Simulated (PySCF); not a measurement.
# C₄H₈FN: runs on many settings, part 2 of 2

PySCF 2.14.0. Atoms count from 0. The steps go on from the part before.

### 5 Shielding tensors: CAM-B3LYP/pcJ-1

What the job is given:

```
{"job": {"kind": "nmr", "xc": "CAM-B3LYP", "basis": "pcJ-1", "pop": true, "scf": {"aux": "def2-universal-jkfit"}}, "charge": 0, "multiplicity": 1}
C      1.346693    -0.971436    -0.033793
C      0.528989     0.046145    -0.832457
C     -0.443030     0.776573     0.053056
N     -0.393408     1.985876     0.395916
C     -1.583522    -0.027693     0.625026
F     -1.835645    -1.166464    -0.095270
H      0.702629    -1.746053     0.373489
H      1.871157    -0.482957     0.785368
H      2.081401    -1.443402    -0.681612
H      1.197991     0.769877    -1.305328
H     -0.028087    -0.476610    -1.612866
H      0.397319     2.506223     0.021738
H     -2.498874     0.570200     0.636576
H     -1.344292    -0.340751     1.647992
```

Method: GIAO CAM-B3LYP/pcJ-1 NMR shielding, non-relativistic, gas phase.

Log:

```text
final grid: 110408 points
cycle   1  E = -311.6099503546  dE =  7.047e-01  |g| = 6.378e-01  |ddm| = 2.866e+00
cycle   2  E = -311.5724817195  dE =  3.747e-02  |g| = 8.346e-01  |ddm| = 1.050e+00
cycle   3  E = -311.6869604990  dE = -1.145e-01  |g| = 6.804e-02  |ddm| = 5.593e-01
cycle   4  E = -311.6876974870  dE = -7.370e-04  |g| = 4.366e-02  |ddm| = 6.860e-02
cycle   5  E = -311.6880856855  dE = -3.882e-04  |g| = 9.773e-03  |ddm| = 3.867e-02
cycle   6  E = -311.6881018545  dE = -1.617e-05  |g| = 3.997e-03  |ddm| = 1.003e-02
cycle   7  E = -311.6881050200  dE = -3.165e-06  |g| = 7.328e-04  |ddm| = 3.841e-03
cycle   8  E = -311.6881052172  dE = -1.972e-07  |g| = 2.446e-04  |ddm| = 1.576e-03
cycle   9  E = -311.6881052329  dE = -1.569e-08  |g| = 7.435e-05  |ddm| = 3.649e-04
cycle  10  E = -311.6881052342  dE = -1.357e-09  |g| = 1.688e-05  |ddm| = 9.876e-05
cycle  11  E = -311.6881052343  dE = -7.799e-11  |g| = 3.540e-06  |ddm| = 2.396e-05
converged SCF energy = -311.6881052343

GIAO shielding tensors (ppm)
atom      isotropic    diamagn.    paramagn.     s11        s22        s33       span
  0 C      171.996     247.553     -75.557    161.413    168.145    186.432     25.019
  1 C      146.834     247.480    -100.646    126.050    142.583    171.870     45.820
  2 C       -8.906     251.540    -260.445   -130.934    -12.005    116.221    247.155
  3 N      -78.434     322.644    -401.078   -394.977    -55.138    214.813    609.791
  4 C       95.668     239.871    -144.202     61.989     75.658    149.358     87.369
  5 F      436.812     474.949     -38.138    404.630    416.262    489.544     84.914
  6 H       30.240      29.924       0.316     25.336     30.290     35.094      9.758
  7 H       30.932      30.144       0.788     27.155     28.969     36.672      9.517
  8 H       30.636      29.525       1.111     26.499     27.813     37.596     11.097
  9 H       30.166      32.108      -1.943     26.283     29.232     34.981      8.698
 10 H       28.921      30.671      -1.750     26.077     28.351     32.334      6.257
 11 H       21.409      33.288     -11.879     12.715     24.930     26.581     13.866
 12 H       26.565      27.657      -1.092     22.326     26.449     30.920      8.594
 13 H       26.416      27.907      -1.491     23.660     25.795     29.792      6.133
```

Wall time 28 s (1 thread of Arm Neoverse V2, shared host); peak memory 1 GiB.

Key values: δ C2 194.9, C4 90.3, C1 39.1, C0 14.0, H11 10.50, H12 5.42 ppm (means over like atoms).

### 6 NMR shieldings: mPW1PW91/pcSseg-1

The job, as its differences from that of step 5:

```diff
@@ -1,2 +1,2 @@
-{"job": {"kind": "nmr", "xc": "CAM-B3LYP", "basis": "pcJ-1", "pop": true, "scf": {"aux": "def2-universal-jkfit"}}, "charge": 0, "multiplicity": 1}
+{"job": {"kind": "nmr", "xc": "mPW1PW91", "basis": "pcSseg-1", "pop": false, "scf": {"max_cycle": 5}}, "charge": 0, "multiplicity": 1}
 C      1.346693    -0.971436    -0.033793
```

Method: GIAO mPW1PW91/pcSseg-1 NMR shielding, non-relativistic, gas phase.

Log:

```text
final grid: 110408 points
cycle   1  E = -311.6383455253  dE =  6.111e-01  |g| = 5.942e-01  |ddm| = 3.161e+00
cycle   2  E = -311.5665804101  dE =  7.177e-02  |g| = 8.748e-01  |ddm| = 1.151e+00
cycle   3  E = -311.7044381803  dE = -1.379e-01  |g| = 1.211e-01  |ddm| = 7.032e-01
cycle   4  E = -311.7075044129  dE = -3.066e-03  |g| = 4.828e-02  |ddm| = 1.252e-01
cycle   5  E = -311.7079775896  dE = -4.732e-04  |g| = 1.240e-02  |ddm| = 4.817e-02
SCF not converged, last energy = -311.7079775896
```

Run time: 4 s. Hardware: 1 thread of Arm Neoverse V2, shared host; peak memory 0.61 GiB.

Why it failed: The cap of 5 cycles ended the SCF at a gradient of 1.2e-02. Cure: raise the cap. Numbers printed on the way are no properties of the molecule.

### 7 Comparing the runs: spin-spin couplings

Couplings (Hz), each a mean over the pairs like the one named, with basis size and wall time:

| run | C4–F5 | C4–H12 | C1–H9 | C0–H6 | F5–H12 | C2–C4 | N3–H11 | functions | time |
| --- | --- | --- | --- | --- | --- | --- | --- | --- | --- |
| PBE0/3-21G in cyclohexane | -214.7 | 114.6 | 104.9 | 99.9 | 44.6 | 43.0 | -36.4 | 70 | 8 s |
| PBE/3-21G in water | -236.4 | 111.0 | 102.2 | 97.2 | 41.1 | 40.6 | -34.5 | 70 | 5.7 s |

### 8 Run by run: NMR shifts

Shifts (ppm) of some atoms, chosen among heavy atoms and hydrogens apart, means over like atoms, with basis size and wall time:

| run | C2 | C4 | C1 | H11 | H12 | N3 | F5 | functions | time |
| --- | --- | --- | --- | --- | --- | --- | --- | --- | --- |
| HF/def2-SVP | 181.8 | 77.1 | 31.8 | 10.00 | 4.95 | 318.3 | -192.4 | 124 | 3.3 s |
| CAM-B3LYP/pcJ-1 | 194.9 | 90.3 | 39.1 | 10.50 | 5.42 | 348.9 | -250.9 | 242 | 28 s |

### 9 What came out

This closing draws on all 2 parts.

| quantity | value |
| --- | --- |
| largest coupling of the table (PBE0/3-21G) | 1J(C,F) C4–F5, -214.7 Hz |
| 13C shifts against TMS (HF/def2-SVP) | 181.8, 77.1, 31.8, 12.6 ppm |
| 1H shifts against TMS (HF/def2-SVP, means over atoms taken as alike) | 10.00, 4.95, 2.17, 1.18 ppm |
| 15N shifts against NH3 (HF/def2-SVP) | 318.3 ppm |
| 19F shifts against CFCl3 (HF/def2-SVP) | -192.4 ppm |
| range of J(C4,F5), mean over like pairs | -236.4 to -214.7 Hz |
| range of the shift of F5 | -250.9 to -192.4 ppm |
| property runs in this session | 5, of which 1 failed and 0 gave unsound results |

What this shows: Single values in the summary come from the first sound run of each kind (PBE0/3-21G; HF/def2-SVP), which need not be the best level. The basis of PBE0/3-21G has no polarisation functions, so its couplings are far from converged. Of the pairs tabulated at PBE0/3-21G, C4–F5 couples most strongly (-214.7 Hz; Fermi contact -254.7 Hz). Couplings across rotatable bonds belong to this one conformer; where others are populated, the observed values are averages. At HF/def2-SVP: Shielding is most anisotropic at N3 (span 603 ppm, paramagnetic term -359 ppm). The coupling C4–F5, as a mean over pairs of its kind, runs from -236.4 Hz (PBE/3-21G in water) to -214.7 Hz (PBE0/3-21G in cyclohexane). In ppm, F5 moves most: its shift spreads over 58.5 ppm, from -250.9 (CAM-B3LYP/pcJ-1) to -192.4 (HF/def2-SVP). Couplings from bases without tight functions are rough.
